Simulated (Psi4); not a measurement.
# CH2N2 (cyanamide) at BP86/aug-cc-pVQZ (density fitting, sweep point 3)

What is the energy change on altering one bond length of CH2N2 (cyanamide) at BP86/aug-cc-pVQZ (density fitting, sweep point 3)? 

The results are computed with Psi4 1.11.

**1. The molecule**

The species is CH2N2 (5 atoms), meant as a singlet with charge 0. As SMILES, `N#CN`. The shape is that of a PBE0-D4/def2-TZVP optimisation.

Bond lengths: N1–C2 1.154 Å, C2–N3 1.335 Å, N3–H4 1.009 Å, N3–H5 1.009 Å. Angles: N1–C2–N3 177.4°, C2–N3–H4 115.2°, C2–N3–H5 115.2°, H4–N3–H5 113.6°.

**2. The energy at BP86/aug-cc-pVQZ (density fitting, sweep point 3)**

Contents of job.in:

```
memory 1600 mb

molecule molecule1 {
  0 1
  N      0.84623826    -2.40093484     2.54264540
  C      0.40957924    -0.98980075     0.93796556
  N     -0.01504222     0.59307165    -0.98014425
  H     -1.70075351     0.38760173    -1.84558212
  H      0.45999713     2.41006221    -0.65492238
  units bohr
  symmetry c1
}

set {
  basis                aug-cc-pVQZ
  puream               true
  scf_type             df
  dft_radial_points    99
  dft_spherical_points 590
}

E, wfn = energy("bp86", return_wfn=True)
print_variables()
```

On the command line:

```bash
psi4 -n 1 job.in job.out
```

job.out:

```text
[...]
  Running in c1 symmetry.
[...]
  Nuclear repulsion =   59.596520266627017
[...]
  Multiplicity = 1
[...]
  Nalpha       = 11
  Nbeta        = 11
[...]
    Number of basis functions: 332
[...]
   @DF-RKS iter   1:  -148.46894745125189   -1.27605e-01   2.94308e-03 ADIIS/DIIS
[...]
   @DF-RKS iter   9:  -148.85864512225044   -3.18385e-08   3.23464e-07 DIIS
[...]
    Orbital Energies [Eh]
    ---------------------
    Doubly Occupied:
       1A    -14.066060     2A    -13.985646     3A     -9.957305
       4A     -0.899262     5A     -0.814171     6A     -0.561013
       7A     -0.524380     8A     -0.369393     9A     -0.314327
      10A     -0.305493    11A     -0.249777
[...]
  @DF-RKS Final Energy:  -148.85864512225044
   => Energetics <=
    Nuclear Repulsion Energy =             59.5965202666270173
    One-Electron Energy =                -318.4951176007268714
    Two-Electron Energy =                 129.9999491913117424
    DFT Exchange-Correlation Energy =     -19.9599969794623036
    Empirical Dispersion Energy =           0.0000000000000000
    VV10 Nonlocal Energy =                  0.0000000000000000
    Total Energy =                       -148.8586451222504365
[...]
 Multipole Moments:
 ------------------------------------------------------------------------------------
     Multipole            Electronic (a.u.)      Nuclear  (a.u.)        Total (a.u.)
 ------------------------------------------------------------------------------------
 L = 1.  Multiply by 2.5417464519 to convert [e a0] to [Debye]
 Dipole X            :          0.3610771           -0.9770188           -0.6159417
 Dipole Y            :         -0.9006970            2.1997462            1.2990491
 Dipole Z            :          0.8746517           -1.9634884           -1.0888367
 Magnitude           :                                                    1.8034628
[...]
```

It took 87 s on 1 thread of Intel Xeon Platinum 8375C at 2.90GHz (Ice Lake), shared host; peak memory 1.3 GiB.

**3. The distorted shape, same level**

Contents of ch2n2.dat:

```
memory 1600 mb

molecule {
  N      1.68906934    -2.29820365     2.97535111
  C      1.25241032    -0.88706957     1.37067127
  N      0.82778886     0.69580283    -0.54743854
  H     -1.70075351     0.38760173    -1.84558212
  H      1.30282821     2.51279339    -0.22221667
  units au
  symmetry c1
}

set globals {
  puream               true
  scf_type             df
  dft_radial_points    99
  dft_spherical_points 590
}

energy('bp86/aug-cc-pVQZ')
```

On the command line:

```bash
psi4 ch2n2.dat ch2n2.out -n 1
```

ch2n2.out:

```text
[...]
  Running in c1 symmetry.
[...]
  Nuclear repulsion =   57.900423751083295
[...]
  Multiplicity = 1
[...]
  Nalpha       = 11
  Nbeta        = 11
[...]
    Number of basis functions: 332
[...]
   @DF-RKS iter   1:  -148.29780150511846   -8.33502e-02   3.04516e-03 ADIIS/DIIS
[...]
   @DF-RKS iter  10:  -148.78220651471241   -2.89309e-07   3.58056e-07 DIIS
[...]
    Orbital Energies [Eh]
    ---------------------
    Doubly Occupied:
       1A    -14.084496     2A    -13.989449     3A     -9.958895
       4A     -0.877499     5A     -0.810485     6A     -0.544186
       7A     -0.445253     8A     -0.364712     9A     -0.317323
      10A     -0.303823    11A     -0.246147
[...]
  @DF-RKS Final Energy:  -148.78220651471241
   => Energetics <=
    Nuclear Repulsion Energy =             57.9004237510832951
    One-Electron Energy =                -315.2535351045317498
    Two-Electron Energy =                 128.3919646448240712
    DFT Exchange-Correlation Energy =     -19.8210598060880123
    Empirical Dispersion Energy =           0.0000000000000000
    VV10 Nonlocal Energy =                  0.0000000000000000
    Total Energy =                       -148.7822065147124135
[...]
 Multipole Moments:
 ------------------------------------------------------------------------------------
     Multipole            Electronic (a.u.)      Nuclear  (a.u.)        Total (a.u.)
 ------------------------------------------------------------------------------------
 L = 1.  Multiply by 2.5417464519 to convert [e a0] to [Debye]
 Dipole X            :          0.6778184           -1.3751431           -0.6973247
 Dipole Y            :         -0.9353905            2.1512195            1.2158290
 Dipole Z            :          1.0968085           -2.1678836           -1.0710751
 Magnitude           :                                                    1.7640022
[...]
```

It took 98 s on 1 thread of Intel Xeon Platinum 8375C at 2.90GHz (Ice Lake), shared host; peak memory 1.3 GiB.

**4. Summary of results**

At BP86/aug-cc-pVQZ (density fitting, sweep point 3):

```
                                                         quantity          value
                                        first shape: total energy  -148.85865 Eh
                                       first shape: dipole moment         4.58 D
                                         first shape: HOMO energy       -6.80 eV
                                         first shape: LUMO energy       -1.19 eV
                                       first shape: HOMO–LUMO gap        5.60 eV
                                    distorted shape: total energy  -148.78221 Eh
                                   distorted shape: dipole moment         4.48 D
                                     distorted shape: HOMO energy       -6.70 eV
                                     distorted shape: LUMO energy       -3.90 eV
                                   distorted shape: HOMO–LUMO gap        2.80 eV
energy change with the N3–H4 bond stretched from 1.009 to 1.513 Å       2.080 eV
```

What this shows: One bond (distorted shape) is far stretched, which a spin-restricted single reference describes badly; a broken-symmetry solution may lie lower. With the N3–H4 bond stretched from 1.009 to 1.513 Å the energy rises by 2.08 eV (48 kcal/mol). The first shape isn't relaxed at this level, so the change isn't measured from a minimum. A restricted reference can't describe the breaking bond well at this length.
